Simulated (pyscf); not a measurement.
A first-order saddle from PySCF, ωB97X-D3(BJ)/def2-SVP:

```xyz
9

N      0.5633    -0.0720    -0.3037
W     -1.1688    -0.0830     0.1565
F     -1.3219    -1.9395     0.2226
F     -2.6577    -0.2303    -0.9410
F     -1.0865    -0.3038     1.9838
F     -1.6371     1.6448     0.6448
H      1.4017    -0.5370     0.0472
Cl    -0.6498     1.3930    -2.1699
H      0.4174     0.6957    -1.3989
```
Charge 0, spin multiplicity 1.

Surface: singlet, charge 0. Lowest wavenumbers (cm⁻¹): 1351i, 27, 129, 168, 204.

Task: Which two sides does it connect, and which bonds change?

Result: HN=W(F)(F)(F)–F + hydrogen chloride (HCl) ⇌ H₂N–W(F)(F)(F)(F)–Cl, an addition across a multiple bond or ene-type step read from left to right: Cl–H broken and H–N, Cl–W formed. At ωB97M-D3(BJ)/def2-TZVP it lies +121.1 kJ/mol from the left side and +176.0 kJ/mol from the right (each side as separated species at their lowest minima found). On the product side the descent ends in the cis isomer (Cl next to N), 5.4 kJ/mol over the lowest minimum found, which is the trans isomer (Cl opposite N), and 180.3 kJ/mol under the saddle at ωB97X-D3(BJ). At ωB97X-D3(BJ) the barrier from the zero used here is 105.7 kJ/mol. This is the saddle that the search found; another between the same sides may lie lower. Elements past Kr carry the def2 core potentials, without spin-orbit coupling.
